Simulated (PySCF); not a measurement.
Consider cyclobutene, `C1=CCC1` (C4H6). Optimised structure (Å), atoms numbered from 1:
```
C     1.0975    0.3175   -0.0773
C     0.0319    1.1225   -0.2206
C    -0.9703    0.0158    0.0035
C     0.2664   -0.9186    0.1693
H     2.1780    0.4835   -0.1213
H    -0.0824    2.1912   -0.4251
H    -1.6022    0.1142    0.9021
H    -1.6221   -0.2236   -0.8534
H     0.3520   -1.7145   -0.5894
H     0.3717   -1.3782    1.1663
```

Computed at ωB97X-D3(BJ)/ma-def2-TZVP // PBE0-D3(BJ)/ma-def2-SVP with PySCF (density fitting, grid level 2). The prefix ma- adds one diffuse s and one diffuse p function on all atoms but H. Thermal corrections: PBE0-D3(BJ)/ma-def2-SVP frequencies, unscaled, ideal gas at 298.15 K and 1 bar, quasi-RRHO entropy.

(1) What are the vertical and the adiabatic ionisation energy for forming the radical cation?

(2) Where does the unpaired spin of the relaxed radical cation sit?

(3) What oxidation potential follows in water (IEF-PCM), given that Fc+/Fc comes at 4.52 V absolute with this functional and basis?

(4) How far is −ε(HOMO) from the vertical value by ΔSCF?

## Answers

(1) 9.47 eV vertical and 9.19 eV adiabatic, the latter with zero-point energy.

(2) C1 (alkene carbon) 0.46, C2 (alkene carbon) 0.46 (intrinsic atomic orbital populations).

(3) In the gas phase ΔG of oxidation is 9.156 eV, and solvation is -5.3 kJ/mol for the parent and -253.2 kJ/mol for the product, so the absolute potential is 6.59 V, or 2.07 V against Fc+/Fc. Fc+/Fc in water, 4.52 V, is ωB97X-D3(BJ)/ma-def2-TZVP on PBE0-D3(BJ)/def2-SVP structures with GFN2-xTB thermal terms. Benchmark calculations put it near 5.0 V in acetonitrile and DMSO, so it is about 0.5 V low, and the value against it can read up to that much too high. The solvent is electrostatics only, on gas-phase structures; the absolute scale refers to an electron at rest in vacuum.

(4) −ε(HOMO) = 9.52 eV, which is 0.05 eV above the ΔSCF value.

The PySCF run behind this (10 atoms in its input) needed 7.7 min on one thread of AMD EPYC 7R43, with a peak memory of 0.66 GiB. The host was shared with other jobs, which can slow a run.
